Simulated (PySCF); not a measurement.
Ligand series Mo(CO)5L. Gas-phase values, no solvent. One relaxed conformer stands for each flexible species; it need not be the lowest. Multiplicities are imposed; where one is given, others were not computed. Strings in code marks are SMILES.

Method: B3LYP-D3(BJ)/def2-TZVP // BP86-D3(BJ)/def2-SVP in PySCF. All candidates: neutral, multiplicity 1. B3LYP has the VWN-RPA correlation part, as in Gaussian. 

```json
{
  "dipole_moment": "0.43 D",
  "HOMO": "-5.94 eV",
  "HOMO–LUMO gap": "6.72 eV"
}
```

Q: Name which member has these values.
A. [Mo(CO)6]
B. [Mo(CO)5(CS)]
C. [Mo(CO)5(CNH)]
D. `CN(C)C`

A: D, `CN(C)C`. The others give [Mo(CO)5(CNH)]: 4.67 D, -6.60 eV, 4.72 eV; [Mo(CO)6]: 0.00 D, -7.20 eV, 4.91 eV; [Mo(CO)5(CS)]: 0.60 D, -6.92 eV, 4.20 eV
